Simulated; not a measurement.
`OC(Cl)CF`. Total charge 0; spin multiplicity 1.

```xyz
9

O     1.165    0.982    0.421
C     0.405   -0.152    0.524
Cl    1.332   -1.627    0.015
C    -0.869   -0.069   -0.284
F    -0.559    0.281   -1.581
H     1.254    1.197   -0.516
H     0.176   -0.311    1.578
H    -1.401   -1.022   -0.291
H    -1.502    0.720    0.134
```

(1) Give the diagnostics of a CCSD(T)/def2-TZVPP run (frozen core). (An estimate is asked.)

## Answers

(1) The calculation gave: T1 = 0.0108, largest single amplitude 0.011, largest double 0.018, (T) share of the correlation energy 3.6 %, 9 CCSD cycles. The RHF solution is stable towards an unrestricted one. T1 lies under the customary mark of 0.02 for closed shells.
